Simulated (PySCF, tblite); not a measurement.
# C₄H₁₀O₂, a complex of two parts: infrared bands, interaction energy, NMR shifts and K edges, part 4 of 4

tblite 0.8.0 and PySCF 2.14.0. Atoms count from 0, parts from 1. Earlier steps stand in the parts before.

## 9. Interaction energy: PBE0/3-21G

Job settings and geometry (Å):

```
{"job": {"kind": "inter", "xc": "PBE0", "basis": "3-21G"}, "charge": 0, "multiplicity": 1, "parts": [{"atoms": "0-2", "charge": 0, "multiplicity": 1}, {"atoms": "3-15", "charge": 0, "multiplicity": 1}]}
O      1.232737     0.690475     0.451992
H      0.320204     0.636413     0.163937
H      1.495953    -0.212916     0.684947
C      3.933716    -0.890899     2.115195
C      4.275867    -1.271929     0.663348
C      3.138613    -2.228038     0.265203
O      2.076173    -1.963317     1.160798
C      2.687280    -1.735913     2.415861
H      3.692099     0.168476     2.183853
H      4.741259    -1.113694     2.808971
H      4.273572    -0.391570     0.024283
H      5.244992    -1.759120     0.580915
H      3.457015    -3.274027     0.374019
H      2.769103    -2.071410    -0.747996
H      2.969527    -2.697574     2.867393
H      1.962596    -1.235528     3.057576
```

With the program's defaults for keys left out, this is: PBE0/3-21G interaction energy, counterpoise and uncorrected, gas phase.

Standard output:

```text
part 1, own basis, geometry of the cluster
coarse grid: 2328 points
cycle   1  E = -75.8119153792  dE = -2.368e-02  |g| = 6.234e-01  |ddm| = 1.201e+00
cycle   2  E = -75.7973795979  dE =  1.454e-02  |g| = 7.088e-01  |ddm| = 8.365e-01
cycle   3  E = -75.8810810107  dE = -8.370e-02  |g| = 4.343e-03  |ddm| = 4.403e-01
cycle   4  E = -75.8810864693  dE = -5.459e-06  |g| = 8.711e-04  |ddm| = 5.680e-03
final grid: 21952 points
cycle   5  E = -75.8913371675  dE = -7.142e-06  |g| = 5.484e-04  |ddm| = 4.428e-03
cycle   6  E = -75.8913371983  dE = -3.083e-08  |g| = 3.150e-04  |ddm| = 4.053e-04
cycle   7  E = -75.8913372111  dE = -1.275e-08  |g| = 1.360e-04  |ddm| = 2.515e-04
cycle   8  E = -75.8913372140  dE = -2.971e-09  |g| = 3.617e-06  |ddm| = 7.475e-05
cycle   9  E = -75.8913372140  dE = -3.098e-12  |g| = 2.938e-07  |ddm| = 4.004e-06
converged SCF energy = -75.8913372140

part 2, own basis, geometry of the cluster
coarse grid: 10392 points
cycle   1  E = -230.8385229507  dE =  5.166e-01  |g| = 4.954e-01  |ddm| = 3.280e+00
cycle   2  E = -230.7987820649  dE =  3.974e-02  |g| = 6.960e-01  |ddm| = 1.351e+00
cycle   3  E = -230.8878005972  dE = -8.902e-02  |g| = 4.859e-02  |ddm| = 8.088e-01
cycle   4  E = -230.8882063273  dE = -4.057e-04  |g| = 2.404e-02  |ddm| = 7.403e-02
cycle   5  E = -230.8883485630  dE = -1.422e-04  |g| = 1.156e-03  |ddm| = 3.107e-02
cycle   6  E = -230.8883488168  dE = -2.538e-07  |g| = 6.827e-04  |ddm| = 2.192e-03
final grid: 99016 points
cycle   7  E = -230.9076499371  dE = -1.750e-05  |g| = 7.770e-03  |ddm| = 1.723e-02
cycle   8  E = -230.9076410292  dE =  8.908e-06  |g| = 1.047e-02  |ddm| = 1.725e-02
cycle   9  E = -230.9076627447  dE = -2.172e-05  |g| = 8.481e-04  |ddm| = 1.028e-02
cycle  10  E = -230.9076628977  dE = -1.530e-07  |g| = 5.750e-05  |ddm| = 1.024e-03
cycle  11  E = -230.9076628985  dE = -8.496e-10  |g| = 1.673e-05  |ddm| = 1.097e-04
converged SCF energy = -230.9076628985

part 1, own basis, relaxed alone
coarse grid: 2328 points
cycle   1  E = -75.8118542146  dE = -1.836e-02  |g| = 6.240e-01  |ddm| = 1.203e+00
cycle   2  E = -75.7987782651  dE =  1.308e-02  |g| = 7.027e-01  |ddm| = 8.247e-01
cycle   3  E = -75.8805708534  dE = -8.179e-02  |g| = 4.400e-03  |ddm| = 4.324e-01
cycle   4  E = -75.8805763209  dE = -5.468e-06  |g| = 8.496e-04  |ddm| = 5.568e-03
final grid: 21952 points
cycle   5  E = -75.8909104634  dE = -7.219e-06  |g| = 5.375e-04  |ddm| = 4.497e-03
cycle   6  E = -75.8909104974  dE = -3.397e-08  |g| = 2.875e-04  |ddm| = 3.958e-04
cycle   7  E = -75.8909105074  dE = -1.007e-08  |g| = 1.368e-04  |ddm| = 2.360e-04
cycle   8  E = -75.8909105104  dE = -2.991e-09  |g| = 3.355e-06  |ddm| = 7.434e-05
cycle   9  E = -75.8909105104  dE = -2.530e-12  |g| = 1.938e-07  |ddm| = 3.717e-06
converged SCF energy = -75.8909105104

part 2, own basis, relaxed alone
coarse grid: 10392 points
cycle   1  E = -230.8387493179  dE =  5.239e-01  |g| = 4.927e-01  |ddm| = 3.281e+00
cycle   2  E = -230.8006608441  dE =  3.809e-02  |g| = 6.878e-01  |ddm| = 1.336e+00
cycle   3  E = -230.8873823486  dE = -8.672e-02  |g| = 4.788e-02  |ddm| = 7.959e-01
cycle   4  E = -230.8877718504  dE = -3.895e-04  |g| = 2.393e-02  |ddm| = 7.306e-02
cycle   5  E = -230.8879127605  dE = -1.409e-04  |g| = 1.131e-03  |ddm| = 3.088e-02
cycle   6  E = -230.8879130039  dE = -2.434e-07  |g| = 6.722e-04  |ddm| = 2.170e-03
final grid: 99016 points
cycle   7  E = -230.9071930906  dE = -1.668e-05  |g| = 7.694e-03  |ddm| = 1.599e-02
cycle   8  E = -230.9071846424  dE =  8.448e-06  |g| = 1.031e-02  |ddm| = 1.691e-02
cycle   9  E = -230.9072056474  dE = -2.100e-05  |g| = 8.307e-04  |ddm| = 1.000e-02
cycle  10  E = -230.9072057962  dE = -1.488e-07  |g| = 4.908e-05  |ddm| = 1.018e-03
cycle  11  E = -230.9072057968  dE = -6.188e-10  |g| = 1.582e-05  |ddm| = 1.007e-04
converged SCF energy = -230.9072057968

cluster
final grid: 120968 points
cycle   1  E = -306.8182277636  dE = -1.590e-02  |g| = 2.689e-02  |ddm| = 5.719e-01
cycle   2  E = -306.8184100568  dE = -1.823e-04  |g| = 2.192e-02  |ddm| = 6.714e-02
cycle   3  E = -306.8184877798  dE = -7.772e-05  |g| = 5.950e-03  |ddm| = 1.897e-02
cycle   4  E = -306.8184932691  dE = -5.489e-06  |g| = 2.542e-03  |ddm| = 8.347e-03
cycle   5  E = -306.8184945401  dE = -1.271e-06  |g| = 3.857e-04  |ddm| = 2.877e-03
cycle   6  E = -306.8184945706  dE = -3.051e-08  |g| = 6.091e-05  |ddm| = 5.224e-04
cycle   7  E = -306.8184945714  dE = -8.207e-10  |g| = 2.116e-05  |ddm| = 8.444e-05
converged SCF energy = -306.8184945714

part 1 in the basis of the cluster
final grid: 120968 points
cycle   1  E = -75.8937439306  dE = -2.408e-03  |g| = 5.983e-03  |ddm| = 1.903e-01
cycle   2  E = -75.8937576565  dE = -1.373e-05  |g| = 4.409e-03  |ddm| = 1.446e-02
cycle   3  E = -75.8937606039  dE = -2.947e-06  |g| = 1.245e-03  |ddm| = 3.227e-03
cycle   4  E = -75.8937608723  dE = -2.684e-07  |g| = 2.401e-05  |ddm| = 9.071e-04
cycle   5  E = -75.8937608725  dE = -1.773e-10  |g| = 2.957e-06  |ddm| = 3.125e-05
converged SCF energy = -75.8937608725

part 2 in the basis of the cluster
final grid: 120968 points
cycle   1  E = -230.9146574538  dE = -6.993e-03  |g| = 2.629e-02  |ddm| = 3.023e-01
cycle   2  E = -230.9146845458  dE = -2.709e-05  |g| = 3.140e-02  |ddm| = 6.485e-02
cycle   3  E = -230.9148563713  dE = -1.718e-04  |g| = 4.337e-03  |ddm| = 3.256e-02
cycle   4  E = -230.9148600137  dE = -3.642e-06  |g| = 1.192e-03  |ddm| = 5.764e-03
cycle   5  E = -230.9148604009  dE = -3.871e-07  |g| = 1.870e-04  |ddm| = 1.732e-03
cycle   6  E = -230.9148604111  dE = -1.025e-08  |g| = 1.644e-05  |ddm| = 3.208e-04
cycle   7  E = -230.9148604112  dE = -1.053e-10  |g| = 2.927e-06  |ddm| = 3.675e-05
converged SCF energy = -230.9148604112

Interaction energy (kcal/mol)
  counterpoise       -6.196
  uncorrected       -12.233
  dispersion part     0.000
  deformation        -0.555
  binding            -6.750

Decomposition of the uncorrected value (kcal/mol)
  electrostatic      -7.896
  Pauli               5.807
  orbital           -10.144
  dispersion          0.000

Charge of each part in the cluster: -0.025 0.025
```

It took 6.7 s on 1 thread of Intel Xeon 6975P-C, shared host; peak memory 0.61 GiB.

In short: -6.20 kcal/mol with counterpoise, basis-set superposition error 6.04.

## 10. Counterpoise and decomposition: PBE0/cc-pVDZ

The job, as its differences from that of step 9:

```diff
@@ -1,2 +1,2 @@
-{"job": {"kind": "inter", "xc": "PBE0", "basis": "3-21G"}, "charge": 0, "multiplicity": 1, "parts": [{"atoms": "0-2", "charge": 0, "multiplicity": 1}, {"atoms": "3-15", "charge": 0, "multiplicity": 1}]}
+{"job": {"kind": "inter", "xc": "PBE0", "basis": "cc-pVDZ", "grid": 0, "scf": {"max_cycle": 63}}, "charge": 0, "multiplicity": 1, "parts": [{"atoms": "0-2", "charge": 0, "multiplicity": 1}, {"atoms": "3-15", "charge": 0, "multiplicity": 1}]}
 O      1.232737     0.690475     0.451992
```

Level: PBE0/cc-pVDZ interaction energy, counterpoise and uncorrected, gas phase.

Standard output:

```text
part 1, own basis, geometry of the cluster
final grid: 2328 points
cycle   1  E = -76.2600987470  dE =  4.210e-03  |g| = 6.605e-01  |ddm| = 2.842e+00
cycle   2  E = -76.2125805371  dE =  4.752e-02  |g| = 8.378e-01  |ddm| = 1.739e+00
cycle   3  E = -76.3398932535  dE = -1.273e-01  |g| = 2.180e-02  |ddm| = 9.678e-01
cycle   4  E = -76.3399765513  dE = -8.330e-05  |g| = 2.773e-03  |ddm| = 2.533e-02
cycle   5  E = -76.3399778524  dE = -1.301e-06  |g| = 3.639e-04  |ddm| = 3.566e-03
cycle   6  E = -76.3399778778  dE = -2.538e-08  |g| = 7.872e-06  |ddm| = 4.771e-04
cycle   7  E = -76.3399778779  dE = -3.197e-11  |g| = 1.076e-06  |ddm| = 2.182e-05
converged SCF energy = -76.3399778779

part 2, own basis, geometry of the cluster
final grid: 10392 points
cycle   1  E = -232.1222520475  dE =  6.157e-01  |g| = 5.340e-01  |ddm| = 6.350e+00
cycle   2  E = -232.0683113508  dE =  5.394e-02  |g| = 7.625e-01  |ddm| = 1.795e+00
cycle   3  E = -232.1809400754  dE = -1.126e-01  |g| = 6.822e-02  |ddm| = 1.015e+00
cycle   4  E = -232.1817280447  dE = -7.880e-04  |g| = 3.062e-02  |ddm| = 1.378e-01
cycle   5  E = -232.1819522739  dE = -2.242e-04  |g| = 5.355e-03  |ddm| = 5.372e-02
cycle   6  E = -232.1819585483  dE = -6.274e-06  |g| = 3.204e-04  |ddm| = 6.947e-03
cycle   7  E = -232.1819585758  dE = -2.745e-08  |g| = 6.004e-05  |ddm| = 5.739e-04
cycle   8  E = -232.1819585766  dE = -8.188e-10  |g| = 3.480e-05  |ddm| = 1.757e-04
cycle   9  E = -232.1819585769  dE = -3.068e-10  |g| = 4.611e-06  |ddm| = 6.434e-05
converged SCF energy = -232.1819585769

part 1, own basis, relaxed alone
final grid: 2328 points
cycle   1  E = -76.2602469770  dE =  9.734e-03  |g| = 6.609e-01  |ddm| = 2.852e+00
cycle   2  E = -76.2145849219  dE =  4.566e-02  |g| = 8.324e-01  |ddm| = 1.734e+00
cycle   3  E = -76.3398017448  dE = -1.252e-01  |g| = 2.164e-02  |ddm| = 9.618e-01
cycle   4  E = -76.3398835402  dE = -8.180e-05  |g| = 2.700e-03  |ddm| = 2.500e-02
cycle   5  E = -76.3398847717  dE = -1.231e-06  |g| = 3.512e-04  |ddm| = 3.439e-03
cycle   6  E = -76.3398847952  dE = -2.353e-08  |g| = 7.404e-06  |ddm| = 4.613e-04
cycle   7  E = -76.3398847952  dE = -2.835e-11  |g| = 1.009e-06  |ddm| = 2.061e-05
converged SCF energy = -76.3398847952

part 2, own basis, relaxed alone
final grid: 10392 points
cycle   1  E = -232.1231734351  dE =  6.228e-01  |g| = 5.320e-01  |ddm| = 6.347e+00
cycle   2  E = -232.0710961962  dE =  5.208e-02  |g| = 7.550e-01  |ddm| = 1.784e+00
cycle   3  E = -232.1813448414  dE = -1.102e-01  |g| = 6.725e-02  |ddm| = 1.005e+00
cycle   4  E = -232.1821068241  dE = -7.620e-04  |g| = 3.019e-02  |ddm| = 1.353e-01
cycle   5  E = -232.1823247790  dE = -2.180e-04  |g| = 5.355e-03  |ddm| = 5.314e-02
cycle   6  E = -232.1823310630  dE = -6.284e-06  |g| = 3.155e-04  |ddm| = 6.925e-03
cycle   7  E = -232.1823310893  dE = -2.626e-08  |g| = 6.619e-05  |ddm| = 5.673e-04
cycle   8  E = -232.1823310902  dE = -9.153e-10  |g| = 3.967e-05  |ddm| = 1.896e-04
cycle   9  E = -232.1823310906  dE = -3.978e-10  |g| = 4.146e-06  |ddm| = 7.119e-05
converged SCF energy = -232.1823310906

cluster
final grid: 12720 points
cycle   1  E = -308.5349190179  dE = -1.137e-02  |g| = 2.342e-02  |ddm| = 6.665e-01
cycle   2  E = -308.5350985041  dE = -1.795e-04  |g| = 1.450e-02  |ddm| = 8.606e-02
cycle   3  E = -308.5351451083  dE = -4.660e-05  |g| = 4.443e-03  |ddm| = 2.800e-02
cycle   4  E = -308.5351489302  dE = -3.822e-06  |g| = 2.101e-03  |ddm| = 8.884e-03
cycle   5  E = -308.5351498485  dE = -9.183e-07  |g| = 5.483e-04  |ddm| = 3.315e-03
cycle   6  E = -308.5351499048  dE = -5.630e-08  |g| = 1.362e-04  |ddm| = 8.722e-04
cycle   7  E = -308.5351499089  dE = -4.129e-09  |g| = 1.607e-05  |ddm| = 2.086e-04
cycle   8  E = -308.5351499090  dE = -4.627e-11  |g| = 9.071e-06  |ddm| = 3.314e-05
converged SCF energy = -308.5351499090

part 1 in the basis of the cluster
final grid: 12720 points
cycle   1  E = -76.3426151378  dE = -2.636e-03  |g| = 1.157e-02  |ddm| = 3.571e-01
cycle   2  E = -76.3426289114  dE = -1.377e-05  |g| = 1.264e-02  |ddm| = 3.764e-02
cycle   3  E = -76.3426570803  dE = -2.817e-05  |g| = 1.352e-03  |ddm| = 1.676e-02
cycle   4  E = -76.3426574765  dE = -3.962e-07  |g| = 1.882e-04  |ddm| = 2.415e-03
cycle   5  E = -76.3426574839  dE = -7.398e-09  |g| = 9.223e-06  |ddm| = 3.152e-04
cycle   6  E = -76.3426574839  dE = -2.250e-11  |g| = 8.649e-07  |ddm| = 1.681e-05
converged SCF energy = -76.3426574839

part 2 in the basis of the cluster
final grid: 12720 points
cycle   1  E = -232.1851695507  dE = -3.087e-03  |g| = 1.470e-02  |ddm| = 3.869e-01
cycle   2  E = -232.1851776758  dE = -8.125e-06  |g| = 1.837e-02  |ddm| = 4.949e-02
cycle   3  E = -232.1852404827  dE = -6.281e-05  |g| = 2.739e-03  |ddm| = 2.399e-02
cycle   4  E = -232.1852419161  dE = -1.433e-06  |g| = 9.137e-04  |ddm| = 4.543e-03
cycle   5  E = -232.1852421266  dE = -2.105e-07  |g| = 1.610e-04  |ddm| = 1.745e-03
cycle   6  E = -232.1852421327  dE = -6.116e-09  |g| = 2.799e-05  |ddm| = 2.880e-04
cycle   7  E = -232.1852421329  dE = -2.177e-10  |g| = 6.086e-06  |ddm| = 6.360e-05
converged SCF energy = -232.1852421329

Interaction energy (kcal/mol)
  counterpoise       -4.550
  uncorrected        -8.213
  dispersion part     0.000
  deformation         0.175
  binding            -4.374

Decomposition of the uncorrected value (kcal/mol)
  electrostatic      -7.290
  Pauli               6.355
  orbital            -7.278
  dispersion          0.000

Charge of each part in the cluster: -0.024 0.024
```

Run time: 4.2 s. Hardware: 1 thread of Intel Xeon 6975P-C, shared host; peak memory 0.61 GiB.

It converged, yet the result is unsound: grid level 0 is too coarse.

## 11. Counterpoise and decomposition: minimum 2 of the search, PBE0-D3(BJ)/def2-SVPD

Job settings and geometry (Å):

```
{"job": {"kind": "inter", "xc": "PBE0", "basis": "def2-SVPD", "disp": "d3bj"}, "charge": 0, "multiplicity": 1, "parts": [{"atoms": "0-2", "charge": 0, "multiplicity": 1}, {"atoms": "3-15", "charge": 0, "multiplicity": 1}]}
O     -0.564850    -0.113371    -1.034566
H     -1.155418    -0.542272    -0.398425
H      0.152088    -0.730643    -1.190365
C     -4.115264    -1.496298     2.280154
C     -4.536022    -2.334159     1.060458
C     -3.440340    -2.038297     0.020237
O     -2.355814    -1.476263     0.733572
C     -2.930056    -0.680456     1.749863
H     -3.792081    -2.142292     3.095391
H     -4.913674    -0.852689     2.641602
H     -4.562986    -3.394381     1.304736
H     -5.514596    -2.043180     0.684109
H     -3.803434    -1.317614    -0.725422
H     -3.072269    -2.927314    -0.492529
H     -3.278027     0.272337     1.326157
H     -2.161103    -0.484954     2.496511
```

Method: PBE0-D3(BJ)/def2-SVPD interaction energy, counterpoise and uncorrected, gas phase.

Standard output:

```text
part 1, own basis, geometry of the cluster
coarse grid: 2328 points
cycle   1  E = -76.2115646315  dE = -2.145e-02  |g| = 6.001e-01  |ddm| = 1.361e+00
cycle   2  E = -76.1132943751  dE =  9.827e-02  |g| = 9.342e-01  |ddm| = 8.592e-01
cycle   3  E = -76.2808396382  dE = -1.675e-01  |g| = 2.891e-02  |ddm| = 5.168e-01
cycle   4  E = -76.2810040025  dE = -1.644e-04  |g| = 4.301e-03  |ddm| = 1.923e-02
cycle   5  E = -76.2810071341  dE = -3.132e-06  |g| = 5.799e-04  |ddm| = 2.428e-03
final grid: 21952 points
cycle   6  E = -76.2955970694  dE = -7.133e-06  |g| = 3.302e-03  |ddm| = 1.143e-02
cycle   7  E = -76.2955948043  dE =  2.265e-06  |g| = 4.814e-03  |ddm| = 4.597e-03
cycle   8  E = -76.2955990440  dE = -4.240e-06  |g| = 6.216e-05  |ddm| = 2.669e-03
cycle   9  E = -76.2955990450  dE = -9.831e-10  |g| = 8.300e-06  |ddm| = 5.934e-05
converged SCF energy = -76.2955990450

part 2, own basis, geometry of the cluster
coarse grid: 10392 points
cycle   1  E = -231.9293511386  dE =  5.389e-01  |g| = 5.081e-01  |ddm| = 4.980e+00
cycle   2  E = -231.8674825916  dE =  6.187e-02  |g| = 7.707e-01  |ddm| = 1.357e+00
cycle   3  E = -231.9834536013  dE = -1.160e-01  |g| = 7.142e-02  |ddm| = 7.811e-01
cycle   4  E = -231.9843068639  dE = -8.533e-04  |g| = 3.076e-02  |ddm| = 1.149e-01
cycle   5  E = -231.9845307951  dE = -2.239e-04  |g| = 6.083e-03  |ddm| = 4.648e-02
cycle   6  E = -231.9845389177  dE = -8.123e-06  |g| = 5.009e-04  |ddm| = 1.414e-02
final grid: 99016 points
cycle   7  E = -232.0255596945  dE = -2.197e-05  |g| = 1.067e-02  |ddm| = 9.662e-02
cycle   8  E = -232.0255357760  dE =  2.392e-05  |g| = 1.549e-02  |ddm| = 2.621e-02
cycle   9  E = -232.0255834748  dE = -4.770e-05  |g| = 1.282e-03  |ddm| = 1.561e-02
cycle  10  E = -232.0255838480  dE = -3.732e-07  |g| = 1.910e-04  |ddm| = 1.640e-03
cycle  11  E = -232.0255838554  dE = -7.481e-09  |g| = 2.916e-05  |ddm| = 4.634e-04
cycle  12  E = -232.0255838556  dE = -1.664e-10  |g| = 1.135e-05  |ddm| = 9.048e-05
converged SCF energy = -232.0255838556

part 1, own basis, relaxed alone: E = -76.2955849633 (as before)

part 2, own basis, relaxed alone: E = -232.0256225174 (as before)

cluster
final grid: 120968 points
cycle   1  E = -308.3312073439  dE = -7.404e-03  |g| = 1.845e-02  |ddm| = 1.780e+00
cycle   2  E = -308.3312952161  dE = -8.787e-05  |g| = 1.281e-02  |ddm| = 1.335e-01
cycle   3  E = -308.3313290789  dE = -3.386e-05  |g| = 5.380e-03  |ddm| = 2.636e-02
cycle   4  E = -308.3313350712  dE = -5.992e-06  |g| = 1.501e-03  |ddm| = 7.711e-03
cycle   5  E = -308.3313353891  dE = -3.180e-07  |g| = 7.492e-04  |ddm| = 2.431e-03
cycle   6  E = -308.3313355075  dE = -1.184e-07  |g| = 3.983e-05  |ddm| = 8.757e-04
cycle   7  E = -308.3313355079  dE = -3.986e-10  |g| = 1.289e-05  |ddm| = 1.223e-04
converged SCF energy = -308.3313355079

part 1 in the basis of the cluster
final grid: 120968 points
cycle   1  E = -76.2962079535  dE = -6.100e-04  |g| = 1.402e-03  |ddm| = 8.032e-01
cycle   2  E = -76.2962087210  dE = -7.675e-07  |g| = 3.478e-04  |ddm| = 3.186e-02
cycle   3  E = -76.2962087064  dE =  1.461e-08  |g| = 4.631e-04  |ddm| = 1.543e-03
cycle   4  E = -76.2962087453  dE = -3.895e-08  |g| = 4.237e-06  |ddm| = 3.140e-04
cycle   5  E = -76.2962087454  dE = -5.713e-12  |g| = 1.441e-06  |ddm| = 1.694e-05
converged SCF energy = -76.2962087454

part 2 in the basis of the cluster
final grid: 120968 points
cycle   1  E = -232.0263783552  dE = -7.954e-04  |g| = 2.516e-03  |ddm| = 1.386e+00
cycle   2  E = -232.0263800231  dE = -1.668e-06  |g| = 1.686e-03  |ddm| = 6.924e-02
cycle   3  E = -232.0263805096  dE = -4.865e-07  |g| = 7.542e-04  |ddm| = 5.564e-03
cycle   4  E = -232.0263806216  dE = -1.119e-07  |g| = 2.210e-04  |ddm| = 1.458e-03
cycle   5  E = -232.0263806301  dE = -8.496e-09  |g| = 5.761e-05  |ddm| = 3.543e-04
cycle   6  E = -232.0263806309  dE = -7.810e-10  |g| = 3.425e-06  |ddm| = 8.457e-05
converged SCF energy = -232.0263806309

Interaction energy (kcal/mol)
  counterpoise       -6.346
  uncorrected        -7.230
  dispersion part    -0.857
  deformation         0.014
  binding            -6.332

Decomposition of the uncorrected value (kcal/mol)
  electrostatic      -9.449
  Pauli               7.803
  orbital            -4.726
  dispersion         -0.857

Charge of each part in the cluster: -0.026 0.026
```

It took 23 s on 1 thread of Intel Xeon 6975P-C, shared host; peak memory 0.62 GiB.

In short: -6.35 kcal/mol with counterpoise, basis-set superposition error 0.88.

## 12. Comparing the runs

Energies in kcal/mol, with wall time:

```
                                           run  counterpoise  BSSE  electrostatic  Pauli  orbital  dispersion   time
                         PBE0-D3(BJ)/def2-SVPD         -6.79  1.19         -10.01   8.36    -5.08       -1.25   33 s
                         TPSS-D3(BJ)/def2-SVPD         -6.31  1.20          -9.88   9.64    -5.54       -1.73   62 s
                                 PBE/def2-SVPD         -5.38  1.30         -10.06   9.14    -5.75           –   49 s
                                    PBE0/3-21G         -6.20  6.04          -7.90   5.81   -10.14           –  6.7 s
minimum 2 of the search, PBE0-D3(BJ)/def2-SVPD         -6.35  0.88          -9.45   7.80    -4.73       -0.86   23 s
```

## 13. Outcome

This closing draws on all 4 parts.

| quantity | value |
| --- | --- |
| binding energy (GFN2-xTB) | -5.79 kcal/mol |
| strongest single infrared mode (GFN2-xTB) | 3450 cm⁻¹ |
| interaction energy, counterpoise (PBE0-D3(BJ)/def2-SVPD) | -6.79 kcal/mol |
| superposition error | 1.19 kcal/mol |
| binding energy (with deformation) | -6.74 kcal/mol |
| ΔG of binding, 298 K, 1 atm (xTB thermal terms) | +3.2 kcal/mol |
| 13C shifts against TMS (PBE0/pcSseg-1) | 72.0, 71.6, 26.9, 26.3 ppm |
| 1H shifts against TMS (PBE0/pcSseg-1) | 4.27, 4.26, 3.56, 3.49, 3.35, 2.12, 2.09, 1.74, 1.74, 0.11 ppm |
| 17O shifts against H2O (PBE0/pcSseg-1) | 72.8, -1.8 ppm |
| largest proton shift on binding | H2, +2.49 ppm |
| C K edge | first line 285.56 eV, strongest 286.71 eV (f = 0.035) |
| O K edge | first line 531.81 eV, strongest 534.35 eV (f = 0.036) |
| range of the interaction energy over the runs of this table | -6.79 to -5.38 kcal/mol |
| runs | 10, of which 0 failed and 1 ended on unsound input |

What this shows: In the structure that the search hands on, at its xTB geometry, the leading contact, judged by the atoms' radii, is H2···O6 (hydrogen bond, 1.90 Å). No mode is imaginary at GFN2-xTB; the softest lies at 30 cm⁻¹. Of the attraction, electrostatic 61 %, orbital 31 %, dispersion 8 %; Pauli repulsion takes back 8.36 kcal/mol. The terms sum to the uncorrected energy, so the orbital term holds the superposition error. The superposition error is 18 % of the corrected value, so this basis is small for the task. With harmonic xTB thermal terms the free energy of binding in the gas phase is about +3.2 kcal/mol; soft modes make that rough. The geometry is that of tight binding, not a minimum at this level, so the binding values are rough. On binding (GIAO PBE0/pcSseg-1 NMR shielding, non-relativistic, gas phase), H2 moves most among the protons, 2.49 ppm downfield. Absolute edge energies from this method are off by several eV; spacings are better. The interaction energy runs from -6.79 (PBE0-D3(BJ)/def2-SVPD) to -5.38 kcal/mol (PBE/def2-SVPD). Some runs hold a dispersion term and some don't. A small split-valence basis is among them.
